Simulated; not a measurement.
**What a trial cell of NbSb2 relaxes into**

These are results of DFT PBE, scalar-relativistic, plane waves, PAW, not measurements. Cutoff 420 eV, Γ-centred k mesh, Gaussian smearing, no spin polarisation in the final step.

The start puts NbSb2 on the Cu2Sb structure type (P4/nmm, No. 129), with Nb in place of Sb, Sb in place of Cu, at a guessed volume.

```
Nb Sb
1.0
     4.38374    0.00000    0.00000
     0.00000    4.38374    0.00000
     0.00000    0.00000    6.68872
Nb Sb
2 4
Cartesian
  0.0000 2.1919 4.6821
  2.1919 0.0000 2.0066
  0.0000 0.0000 0.0000
  2.1919 2.1919 0.0000
  0.0000 2.1919 1.8060
  2.1919 0.0000 4.8828
```

Cell and atoms relax at zero pressure; the relaxation can't lower the symmetry of the start. After a coarse first stage the cell is made exact in the group found at 0.06 Å.

Energies over the elements count from the elements' standard structures at the same level, with no empirical corrections.

Task: Describe the relaxed structure.

Result: It keeps P4/nmm (No. 129), but not the shape of the type it started on. Conventional cell: a = 4.128 Å, c = 8.154 Å. Nb has 9 Sb at 2.93–3.10 Å; around Sb on Wyckoff site a (2 atoms of the primitive cell) lie 4 Sb at 2.92 Å and 4 Nb at 2.93 Å; around Sb on Wyckoff site c (2 atoms of the primitive cell) lie 5 Nb at 2.96–3.10 Å.

```
Nb Sb
1.0
     4.12842    0.00000    0.00000
     0.00000    4.12842    0.00000
     0.00000    0.00000    8.15379
Nb Sb
2 4
Direct
  0.00000 0.50000 0.74556
  0.50000 0.00000 0.25444
  0.00000 0.00000 0.00000
  0.50000 0.50000 0.00000
  0.00000 0.50000 0.38197
  0.50000 0.00000 0.61803
```

Task: What are its volume, energy, density and gap?

Result: The volume per atom is 23.16 Å³. The density is 8.04 g/cm³ and the energy over the elements is 0.02 eV/atom. The gap on the 10×10×6 mesh is 0 eV (a metal).

The final run used a 10×10×6 mesh on its 6-atom cell and 0.10 eV smearing. For metals, differences of a few meV/atom aren't resolved. Spin–orbit coupling is left out. Symmetry constrained the relaxation, so the result can be a saddle point. The steps took roughly 4 core-minutes in all.